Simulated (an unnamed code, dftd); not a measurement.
Reaction: PH3 (phosphane, SMILES P) + H+ → PH4+ (SMILES [PH4+])
Each species at its own B3LYP-D3(BJ)/def2-TZVP minimum (unnamed code).

Property: proton affinity (0 K, harmonic B3LYP-D3(BJ) zero-point energies), positive where energy is released, in kJ/mol. Radicals and triplets start from unrestricted determinants; spin-orbit coupling is neglected. CBS(X,Y): correlation extrapolated as X^-3, Hartree-Fock from the larger set (Q,5: extrapolated as (X+1)exp(-9√X)). A bracket is a step between two methods taken in the basis named. Functionals run without relativity, which enters their misses. Double hybrids freeze cores in their MP2 part. '+ core + X2C': CCSD(T) terms for core correlation (cc-pwCVTZ, 1s frozen past Ne) and scalar relativity (cc-pVTZ-DK).

Compared with CCSD(T)/CBS(cc-pV(Q+d)Z,cc-pV(5+d)Z) + [CCSDT(Q) - CCSD(T)]/cc-pV(Q+d)Z + [CCSDTQ - CCSDT(Q)]/cc-pV(D+d)Z + core + X2C (unnamed code): 775.8 kJ/mol.

Task: Rank these levels by how close they come to it, closest first: B2PLYP/def2-TZVPD (unnamed code); PBE0/def2-TZVPD (unnamed code); PBE0-D3(BJ)/def2-TZVPD (unnamed code + dftd3); B2PLYP-D3(BJ)/def2-TZVPD (unnamed code + dftd3).

Result: PBE0/def2-TZVPD (777.2 kJ/mol, difference 1.4), PBE0-D3(BJ)/def2-TZVPD (778.5 kJ/mol, difference 2.7), B2PLYP/def2-TZVPD (779.0 kJ/mol, difference 3.2), B2PLYP-D3(BJ)/def2-TZVPD (780.2 kJ/mol, difference 4.4)
